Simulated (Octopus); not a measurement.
# A workflow on HCl (hydrogen chloride)

Wanted: energy and gradient (PBE), then energy and forces (PBE), then energy and gradient (PBE), then energy and forces (PBE), then energy and gradient (PBE) of HCl (hydrogen chloride). 

Program for the calculation: Octopus 16.4.

## (1) The molecule

HCl has 2 atoms, charge 0, and is taken as a singlet. SMILES: `Cl`. The shape is that of a PBE0-D4/def2-TZVP optimisation.

Bond lengths: Cl1–H2 1.279 Å.

## (2) Energy and forces at PBE (scalar, in the pseudopotentials, pseudodojo_lda potentials, box margin 4.5 angstrom, extra states 0, grid spacing 0.221 angstrom, mix field default) (run 4)

Started as:

```sh
$ OMP_NUM_THREADS=1 octopus > gs.log
```

Log:

```text
Version                : 16.4
[... 132 lines left out ...]
Converged eigenvectors: 0
#  State  Eigenvalue [eV]  Occupation    Error
[... 8 lines left out ...]
Converged eigenvectors: 0
#  State  Eigenvalue [eV]  Occupation    Error
[... 45 lines left out ...]
Converged eigenvectors: 0
#  State  Eigenvalue [eV]  Occupation    Error
[... 8 lines left out ...]
Converged eigenvectors: 0
#  State  Eigenvalue [eV]  Occupation    Error
[... 5 lines left out ...]
Info: SCF converged in   16 iterations
[... 1 line left out ...]
**   Some of the states are not fully converged!
[... 1 line left out ...]
Octopus emitted 2 warnings.
```

Run time: 2.5 s. Hardware: 1 thread of Arm Neoverse V2, shared host; peak memory 0.069 GiB.

## (3) Energy and forces at PBE (scalar, in the pseudopotentials, pseudodojo_lda potentials, box margin 4.5 angstrom, extra states 0, grid spacing 0.196 angstrom, mix field default) (run 5)

Started as:

```sh
$ OMP_NUM_THREADS=1 octopus > gs.log
```

Log:

```text
Version                : 16.4
[... 59 lines left out ...]
** Warning:
[... 77 lines left out ...]
Converged eigenvectors: 0
#  State  Eigenvalue [eV]  Occupation    Error
[... 8 lines left out ...]
Converged eigenvectors: 0
#  State  Eigenvalue [eV]  Occupation    Error
[... 42 lines left out ...]
Converged eigenvectors: 0
#  State  Eigenvalue [eV]  Occupation    Error
[... 8 lines left out ...]
Converged eigenvectors: 0
#  State  Eigenvalue [eV]  Occupation    Error
[... 5 lines left out ...]
Info: SCF converged in   15 iterations
[... 1 line left out ...]
**   Some of the states are not fully converged!
[... 1 line left out ...]
Octopus emitted 3 warnings.
```

Run time: 3.6 s. Hardware: 1 thread of Arm Neoverse V2, shared host; peak memory 0.069 GiB.

Runs 6 to 7 aren't shown in full; the table further down has their settings and results.

## (4) Energy and gradient at PBE (scalar, in the pseudopotentials, pseudodojo_lda potentials, box margin 4.50002 angstrom, extra states 0, grid spacing 0.132982 angstrom, mix field default) (run 8)

Started as:

```sh
$ OMP_NUM_THREADS=1 octopus > gs.log
```

Log:

```text
Version                : 16.4
[... 59 lines left out ...]
** Warning:
[... 77 lines left out ...]
Converged eigenvectors: 0
#  State  Eigenvalue [eV]  Occupation    Error
[... 8 lines left out ...]
Converged eigenvectors: 0
#  State  Eigenvalue [eV]  Occupation    Error
[... 45 lines left out ...]
Converged eigenvectors: 1
#  State  Eigenvalue [eV]  Occupation    Error
[... 8 lines left out ...]
Converged eigenvectors: 0
#  State  Eigenvalue [eV]  Occupation    Error
[... 5 lines left out ...]
Info: SCF converged in   16 iterations
[... 1 line left out ...]
**   Some of the states are not fully converged!
[... 1 line left out ...]
Octopus emitted 3 warnings.
```

Run time: 12 s. Hardware: 1 thread of Arm Neoverse V2, shared host; peak memory 0.16 GiB.

## (5) Overview of the runs

```tsv
run	level	grid spacing	sweep point	box margin	energy (Eh)	dipole moment (D)	HOMO energy (eV)	wall time
4	PBE (scalar, in the pseudopotentials, pseudodojo_lda potentials, box margin 4.5 angstrom, extra states 0, grid spacing 0.221 angstrom, mix field default)	0.221	4	4.5	-17.078041	1.07	-8.02	2.5 s
5	PBE (scalar, in the pseudopotentials, pseudodojo_lda potentials, box margin 4.5 angstrom, extra states 0, grid spacing 0.196 angstrom, mix field default)	0.196	5	4.5	-17.076556	1.07	-8.02	3.6 s
6	PBE (scalar, in the pseudopotentials, pseudodojo_lda potentials, box margin 4.5 angstrom, extra states 0, grid spacing 0.17 angstrom, mix field default)	0.17	6	4.5	-17.075355	1.07	-8.03	5.4 s
7	PBE (scalar, in the pseudopotentials, pseudodojo_lda potentials, box margin 4.5 angstrom, extra states 0, grid spacing 0.15 angstrom, mix field default)	0.15	7	4.5	-17.074664	1.07	-8.02	8.1 s
8	PBE (scalar, in the pseudopotentials, pseudodojo_lda potentials, box margin 4.50002 angstrom, extra states 0, grid spacing 0.132982 angstrom, mix field default)	0.132982	8	4.50002	-17.074602	1.07	-8.02	12 s
```

Convergence of the total energy of singlet HCl with the grid spacing, against the last point:

```tsv
grid spacing	from the last (mEh)	wall time
0.221 Å	-3.439	2.5 s
0.196 Å	-1.954	3.6 s
0.17 Å	-0.753	5.4 s
0.15 Å	-0.062	8.1 s
0.132982 Å	+0.000	12 s
```

Convergence of the HOMO energy of singlet HCl with the grid spacing, against the last point:

```tsv
grid spacing	from the last (eV)	wall time
0.221 Å	+0.0055	2.5 s
0.196 Å	+0.0008	3.6 s
0.17 Å	-0.0006	5.4 s
0.15 Å	+0.0004	8.1 s
0.132982 Å	+0.0000	12 s
```

## (6) What came out

```
                            quantity         value
            run 8, PBE: total energy  -17.07460 Eh
           run 8, PBE: dipole moment        1.07 D
             run 8, PBE: HOMO energy      -8.02 eV
run 8, PBE: largest force on an atom    0.169 eV/Å
```

**Reading.** For the total energy of singlet HCl to stay within 2 mEh of the last point, 0.196 Å is the least that serves (3.6 s against 12 s). For the total energy of singlet HCl to stay within 0.5 mEh of the last point, 0.15 Å is the least that serves (8.1 s against 12 s). For the HOMO energy of singlet HCl to stay within 0.005 eV of the last point, 0.196 Å is the least that serves (3.6 s against 12 s). Over the runs the total energy spans 0.094 eV. All runs together took 31 s, the longest 12 s.
